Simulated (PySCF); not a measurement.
# C₃H₅FO₂: core binding energies at several levels of theory, part 3 of 4

PySCF 2.14.0. Atoms count from 0.

### Step 7. X-ray photoelectron lines: HF, X2C

The job: settings as JSON, then the geometry in Å.

```
{"job": {"kind": "xps", "xc": "HF"}, "charge": 0, "multiplicity": 1}
C      1.634318     0.718636    -0.204278
O      0.358481     0.743386     0.391399
C     -0.326990    -0.417248     0.268958
O     -0.999174    -0.654498    -0.970012
C     -1.770883    -0.384364     0.139784
F     -2.507309    -1.409719     0.601507
H      2.114091     1.682286     0.008647
H      1.564755     0.583331    -1.296914
H      2.259480    -0.091256     0.215203
H      0.164020    -1.314295     0.678803
H     -2.337078     0.556081     0.143520
```

With the program's defaults for keys left out, this is: delta-SCF UKS HF, pcX-2 on the ionised atom, pcseg-1 elsewhere, spin-free X2C.

What it wrote:

```text
ground state, core basis on atom 0 (C), 140 functions
  cycle   1  E = -365.59877703  |g| = 8.47e-01
  cycle   2  E = -365.71533361  |g| = 4.94e-01
  cycle   3  E = -365.75977978  |g| = 7.34e-02
  cycle   4  E = -365.76132439  |g| = 2.47e-02
  cycle   5  E = -365.76150557  |g| = 6.89e-03
  cycle   6  E = -365.76152287  |g| = 2.88e-03
  cycle   7  E = -365.76152663  |g| = 6.73e-04
  cycle   8  E = -365.76152691  |g| = 1.32e-04
  E(ground) = -365.76152691 Eh
hole in C 1s of atom 0
  cycle   1  E = -354.46146165  |g| = 1.48e+00
  cycle   2  E = -354.81393178  |g| = 7.55e-01
  cycle   3  E = -354.99346960  |g| = 1.20e-01
  cycle   4  E = -354.99912393  |g| = 3.55e-02
  cycle   5  E = -354.99990244  |g| = 1.85e-02
  cycle   6  E = -355.00046563  |g| = 1.16e-02
  cycle   7  E = -355.00080891  |g| = 5.71e-03
  cycle   8  E = -355.00088819  |g| = 2.47e-03
  cycle   9  E = -355.00090005  |g| = 1.20e-03
  cycle  10  E = -355.00090276  |g| = 6.42e-04
  cycle  11  E = -355.00090377  |g| = 2.56e-04
  E(ion) = -355.00090377 Eh   <S^2> = 0.7960   hole on atom = 1.000   binding energy = 292.811 eV
ground state, core basis on atom 1 (O), 140 functions
  cycle   1  E = -365.79431501  |g| = 3.71e-02
  cycle   2  E = -365.79442894  |g| = 7.35e-03
  cycle   3  E = -365.79443710  |g| = 4.25e-03
  cycle   4  E = -365.79444018  |g| = 5.18e-04
  cycle   5  E = -365.79444028  |g| = 2.36e-04
  E(ground) = -365.79444028 Eh
hole in O 1s of atom 1
  cycle   1  E = -345.18585978  |g| = 2.20e+00
  cycle   2  E = -345.69126710  |g| = 1.17e+00
  cycle   3  E = -345.98943514  |g| = 1.23e-01
  cycle   4  E = -345.99371944  |g| = 3.71e-02
  cycle   5  E = -345.99431234  |g| = 1.60e-02
  cycle   6  E = -345.99453960  |g| = 6.71e-03
  cycle   7  E = -345.99459322  |g| = 2.27e-03
  cycle   8  E = -345.99459989  |g| = 6.95e-04
  cycle   9  E = -345.99460053  |g| = 2.82e-04
  E(ion) = -345.99460053 Eh   <S^2> = 0.7692   hole on atom = 1.000   binding energy = 538.781 eV
ground state, core basis on atom 2 (C), 140 functions
  cycle   1  E = -365.77036253  |g| = 4.98e-02
  cycle   2  E = -365.77066226  |g| = 2.47e-02
  cycle   3  E = -365.77076614  |g| = 4.80e-03
  cycle   4  E = -365.77077122  |g| = 8.14e-04
  cycle   5  E = -365.77077144  |g| = 3.91e-04
  E(ground) = -365.77077144 Eh
hole in C 1s of atom 2
  cycle   1  E = -354.40786445  |g| = 1.50e+00
  cycle   2  E = -354.69801285  |g| = 8.97e-01
  cycle   3  E = -354.94223503  |g| = 1.68e-01
  cycle   4  E = -354.95297807  |g| = 5.08e-02
  cycle   5  E = -354.95441064  |g| = 2.26e-02
  cycle   6  E = -354.95521654  |g| = 1.56e-02
  cycle   7  E = -354.95586611  |g| = 1.03e-02
  cycle   8  E = -354.95623522  |g| = 5.69e-03
  cycle   9  E = -354.95636303  |g| = 2.86e-03
  cycle  10  E = -354.95638914  |g| = 1.50e-03
  cycle  11  E = -354.95639602  |g| = 6.70e-04
  cycle  12  E = -354.95639725  |g| = 2.91e-04
  E(ion) = -354.95639725 Eh   <S^2> = 0.8281   hole on atom = 1.000   binding energy = 294.274 eV
ground state, core basis on atom 3 (O), 140 functions
  cycle   1  E = -365.79527978  |g| = 3.88e-02
  cycle   2  E = -365.79543283  |g| = 1.05e-02
  cycle   3  E = -365.79544953  |g| = 5.95e-03
  cycle   4  E = -365.79545581  |g| = 7.45e-04
  cycle   5  E = -365.79545605  |g| = 2.97e-04
  E(ground) = -365.79545605 Eh
hole in O 1s of atom 3
  cycle   1  E = -345.18744897  |g| = 2.20e+00
  cycle   2  E = -345.65820339  |g| = 1.26e+00
  cycle   3  E = -346.00349705  |g| = 1.34e-01
  cycle   4  E = -346.00878931  |g| = 3.64e-02
  cycle   5  E = -346.00943048  |g| = 1.73e-02
  cycle   6  E = -346.00974311  |g| = 8.14e-03
  cycle   7  E = -346.00983959  |g| = 3.26e-03
  cycle   8  E = -346.00985864  |g| = 1.12e-03
  cycle   9  E = -346.00986086  |g| = 3.71e-04
  E(ion) = -346.00986086 Eh   <S^2> = 0.7758   hole on atom = 1.000   binding energy = 538.393 eV
ground state, core basis on atom 4 (C), 140 functions
  cycle   1  E = -365.77124493  |g| = 5.27e-02
  cycle   2  E = -365.77156319  |g| = 3.02e-02
  cycle   3  E = -365.77172011  |g| = 5.34e-03
  cycle   4  E = -365.77172683  |g| = 9.46e-04
  cycle   5  E = -365.77172713  |g| = 4.25e-04
  E(ground) = -365.77172713 Eh
hole in C 1s of atom 4
  cycle   1  E = -354.38553446  |g| = 1.49e+00
  cycle   2  E = -354.69103306  |g| = 8.69e-01
  cycle   3  E = -354.91313899  |g| = 1.73e-01
  cycle   4  E = -354.92412928  |g| = 5.00e-02
  cycle   5  E = -354.92555570  |g| = 2.24e-02
  cycle   6  E = -354.92632279  |g| = 1.50e-02
  cycle   7  E = -354.92683972  |g| = 9.59e-03
  cycle   8  E = -354.92712681  |g| = 4.49e-03
  cycle   9  E = -354.92718948  |g| = 1.77e-03
  cycle  10  E = -354.92719587  |g| = 7.22e-04
  cycle  11  E = -354.92719684  |g| = 3.12e-04
  E(ion) = -354.92719684 Eh   <S^2> = 0.8139   hole on atom = 1.000   binding energy = 295.095 eV
ground state, core basis on atom 5 (F), 140 functions
  cycle   1  E = -365.81541929  |g| = 4.07e-02
  cycle   2  E = -365.81553170  |g| = 1.04e-02
  cycle   3  E = -365.81554671  |g| = 5.50e-03
  cycle   4  E = -365.81555145  |g| = 7.63e-04
  cycle   5  E = -365.81555172  |g| = 3.31e-04
  E(ground) = -365.81555172 Eh
hole in F 1s of atom 5
  cycle   1  E = -339.48135882  |g| = 2.56e+00
  cycle   2  E = -340.14008648  |g| = 1.17e+00
  cycle   3  E = -340.36461733  |g| = 9.69e-02
  cycle   4  E = -340.36700495  |g| = 3.58e-02
  cycle   5  E = -340.36750953  |g| = 1.39e-02
  cycle   6  E = -340.36764021  |g| = 4.42e-03
  cycle   7  E = -340.36765597  |g| = 1.50e-03
  cycle   8  E = -340.36765818  |g| = 6.42e-04
  cycle   9  E = -340.36765873  |g| = 3.38e-04
  E(ion) = -340.36765873 Eh   <S^2> = 0.7617   hole on atom = 1.000   binding energy = 692.472 eV
```

Wall time 22 s (1 thread of Arm Neoverse V1, shared host); peak memory 0.53 GiB.

Binding energies by hole, beside the orbital energy of the ground state; the difference holds orbital relaxation and, for a density functional, its self-interaction error:

```tsv
hole	stands for	environment	ΔSCF (eV)	−ε (eV)	⟨S²⟩
C1s on C0	C0	methyl carbon bonded to O	292.81	307.5	0.796
O1s on O1	O1	ether oxygen	538.78	560.8	0.769
C1s on C2	C2	epoxide ring carbon	294.27	309.2	0.828
O1s on O3	O3	ether oxygen	538.39	560.8	0.776
C1s on C4	C4	three-membered-ring carbon bearing a halogen	295.09	309.8	0.814
F1s on F5	F5	fluorine on an sp3 carbon	692.47	716.6	0.762
```

### Step 8. Core-electron binding energies: SCAN, X2C

Same as in step 7 but for these lines:

```diff
@@ -1,2 +1,2 @@
-{"job": {"kind": "xps", "xc": "HF"}, "charge": 0, "multiplicity": 1}
+{"job": {"kind": "xps", "basis": "pcX-1"}, "charge": 0, "multiplicity": 1}
 C      1.634318     0.718636    -0.204278
```

Method: delta-SCF UKS SCAN, pcX-1 on the ionised atom, pcseg-1 elsewhere, spin-free X2C.

What it wrote:

```text
ground state, core basis on atom 0 (C), 119 functions
  cycle   1  E = -367.48132775  |g| = 7.46e-01
  cycle   2  E = -367.27565668  |g| = 1.29e+00
  cycle   3  E = -367.57708028  |g| = 1.32e-01
  cycle   4  E = -367.57934716  |g| = 8.26e-02
  cycle   5  E = -367.58054690  |g| = 1.65e-02
  cycle   6  E = -367.58060107  |g| = 4.34e-03
  cycle   7  E = -367.58060280  |g| = 1.14e-03
  cycle   8  E = -367.58060499  |g| = 5.73e-04
  cycle   9  E = -367.58060450  |g| = 1.23e-04
  E(ground) = -367.59048757 Eh
hole in C 1s of atom 0
  cycle   1  E = -356.27920602  |g| = 1.49e+00
  cycle   2  E = -354.48488434  |g| = 2.31e+00
  cycle   3  E = -356.60882488  |g| = 7.21e-01
  cycle   4  E = -356.75843024  |g| = 4.20e-01
  cycle   5  E = -356.81372921  |g| = 1.55e-01
  cycle   6  E = -356.82119721  |g| = 6.96e-02
  cycle   7  E = -356.82284999  |g| = 1.95e-02
  cycle   8  E = -356.82300581  |g| = 4.42e-03
  cycle   9  E = -356.82302379  |g| = 2.23e-03
  cycle  10  E = -356.82302756  |g| = 1.82e-03
  cycle  11  E = -356.82303067  |g| = 5.33e-04
  cycle  12  E = -356.82303013  |g| = 1.08e-04
  E(ion) = -356.83189550 Eh   <S^2> = 0.7730   hole on atom = 1.000   binding energy = 292.756 eV
ground state, core basis on atom 1 (O), 119 functions
  cycle   1  E = -367.58226397  |g| = 4.06e-02
  cycle   2  E = -367.58206190  |g| = 4.59e-02
  cycle   3  E = -367.58258171  |g| = 5.29e-03
  cycle   4  E = -367.58258461  |g| = 4.31e-03
  cycle   5  E = -367.58258670  |g| = 7.59e-04
  cycle   6  E = -367.58258765  |g| = 2.28e-04
  E(ground) = -367.59059672 Eh
hole in O 1s of atom 1
  cycle   1  E = -346.95287909  |g| = 2.22e+00
  cycle   2  E = -346.13934850  |g| = 2.38e+00
  cycle   3  E = -347.54904143  |g| = 7.38e-01
  cycle   4  E = -347.63432624  |g| = 5.61e-01
  cycle   5  E = -347.75165397  |g| = 1.05e-01
  cycle   6  E = -347.75475215  |g| = 5.34e-02
  cycle   7  E = -347.75571542  |g| = 1.14e-02
  cycle   8  E = -347.75575226  |g| = 4.76e-03
  cycle   9  E = -347.75576157  |g| = 1.33e-03
  cycle  10  E = -347.75576225  |g| = 4.64e-04
  E(ion) = -347.76510530 Eh   <S^2> = 0.7614   hole on atom = 1.000   binding energy = 539.479 eV
ground state, core basis on atom 2 (C), 119 functions
  cycle   1  E = -367.58099889  |g| = 3.52e-02
  cycle   2  E = -367.58073379  |g| = 4.74e-02
  cycle   3  E = -367.58120707  |g| = 8.70e-03
  cycle   4  E = -367.58121444  |g| = 5.94e-03
  cycle   5  E = -367.58122210  |g| = 1.22e-03
  cycle   6  E = -367.58122124  |g| = 2.95e-04
  E(ground) = -367.59122728 Eh
hole in C 1s of atom 2
  cycle   1  E = -356.22383082  |g| = 1.51e+00
  cycle   2  E = -354.97463176  |g| = 2.25e+00
  cycle   3  E = -356.68079314  |g| = 5.02e-01
  cycle   4  E = -356.73660949  |g| = 3.16e-01
  cycle   5  E = -356.76867962  |g| = 1.10e-01
  cycle   6  E = -356.77246301  |g| = 5.31e-02
  cycle   7  E = -356.77349521  |g| = 1.06e-02
  cycle   8  E = -356.77354925  |g| = 4.04e-03
  cycle   9  E = -356.77356179  |g| = 2.34e-03
  cycle  10  E = -356.77356517  |g| = 1.45e-03
  cycle  11  E = -356.77356623  |g| = 3.38e-04
  E(ion) = -356.78253987 Eh   <S^2> = 0.7744   hole on atom = 1.000   binding energy = 294.119 eV
ground state, core basis on atom 3 (O), 119 functions
  cycle   1  E = -367.58291440  |g| = 3.81e-02
  cycle   2  E = -367.58269362  |g| = 4.45e-02
  cycle   3  E = -367.58315239  |g| = 7.19e-03
  cycle   4  E = -367.58316163  |g| = 4.11e-03
  cycle   5  E = -367.58316390  |g| = 6.67e-04
  cycle   6  E = -367.58316412  |g| = 1.71e-04
  E(ground) = -367.59064589 Eh
hole in O 1s of atom 3
  cycle   1  E = -346.95689802  |g| = 2.22e+00
  cycle   2  E = -345.88404937  |g| = 2.53e+00
  cycle   3  E = -347.52098457  |g| = 8.32e-01
  cycle   4  E = -347.68466813  |g| = 4.91e-01
  cycle   5  E = -347.76606705  |g| = 9.49e-02
  cycle   6  E = -347.76889317  |g| = 3.00e-02
  cycle   7  E = -347.76916816  |g| = 1.27e-02
  cycle   8  E = -347.76921855  |g| = 4.43e-03
  cycle   9  E = -347.76922769  |g| = 1.06e-03
  cycle  10  E = -347.76922684  |g| = 4.02e-04
  E(ion) = -347.77862834 Eh   <S^2> = 0.7661   hole on atom = 1.000   binding energy = 539.112 eV
ground state, core basis on atom 4 (C), 119 functions
  cycle   1  E = -367.57988990  |g| = 4.05e-02
  cycle   2  E = -367.57934309  |g| = 6.52e-02
  cycle   3  E = -367.58015763  |g| = 1.23e-02
  cycle   4  E = -367.58018114  |g| = 5.05e-03
  cycle   5  E = -367.58018614  |g| = 1.47e-03
  cycle   6  E = -367.58018710  |g| = 2.51e-04
  E(ground) = -367.59033245 Eh
hole in C 1s of atom 4
  cycle   1  E = -356.20021457  |g| = 1.50e+00
  cycle   2  E = -352.57001215  |g| = 2.84e+00
  cycle   3  E = -356.26565936  |g| = 1.08e+00
  cycle   4  E = -356.65785079  |g| = 4.79e-01
  cycle   5  E = -356.73258100  |g| = 1.70e-01
  cycle   6  E = -356.73821549  |g| = 1.09e-01
  cycle   7  E = -356.74243780  |g| = 3.32e-02
  cycle   8  E = -356.74287248  |g| = 7.20e-03
  cycle   9  E = -356.74289273  |g| = 4.16e-03
  cycle  10  E = -356.74290173  |g| = 1.51e-03
  cycle  11  E = -356.74290401  |g| = 4.96e-04
  E(ion) = -356.75315764 Eh   <S^2> = 0.7729   hole on atom = 1.000   binding energy = 294.895 eV
ground state, core basis on atom 5 (F), 119 functions
  cycle   1  E = -367.57797636  |g| = 4.54e-02
  cycle   2  E = -367.57773494  |g| = 4.88e-02
  cycle   3  E = -367.57824145  |g| = 1.19e-02
  cycle   4  E = -367.57825897  |g| = 4.72e-03
  cycle   5  E = -367.57826450  |g| = 8.57e-04
  cycle   6  E = -367.57826301  |g| = 2.75e-04
  E(ground) = -367.59068300 Eh
hole in F 1s of atom 5
  cycle   1  E = -341.22423295  |g| = 2.57e+00
  cycle   2  E = -340.06804788  |g| = 2.54e+00
  cycle   3  E = -341.57991004  |g| = 1.05e+00
  cycle   4  E = -342.04348529  |g| = 3.72e-01
  cycle   5  E = -342.08528052  |g| = 1.32e-01
  cycle   6  E = -342.09021572  |g| = 6.58e-02
  cycle   7  E = -342.09175915  |g| = 2.35e-02
  cycle   8  E = -342.09196019  |g| = 4.51e-03
  cycle   9  E = -342.09196921  |g| = 1.89e-03
  cycle  10  E = -342.09197052  |g| = 5.21e-04
  cycle  11  E = -342.09197078  |g| = 2.19e-04
  E(ion) = -342.11009109 Eh   <S^2> = 0.7569   hole on atom = 1.000   binding energy = 693.362 eV
```

Run time: 27 s. Hardware: 1 thread of Arm Neoverse V1, shared host; peak memory 0.53 GiB.

Binding energies by hole, beside the orbital energy of the ground state; the difference holds orbital relaxation and, for a density functional, its self-interaction error:

```tsv
hole	stands for	environment	ΔSCF (eV)	−ε (eV)	⟨S²⟩
C1s on C0	C0	methyl carbon bonded to O	292.76	275.2	0.773
O1s on O1	O1	ether oxygen	539.48	517.3	0.761
C1s on C2	C2	epoxide ring carbon	294.12	276.7	0.774
O1s on O3	O3	ether oxygen	539.11	517.2	0.766
C1s on C4	C4	three-membered-ring carbon bearing a halogen	294.89	277.3	0.773
F1s on F5	F5	fluorine on an sp3 carbon	693.36	666.6	0.757
```

[end of part 3 of 4]
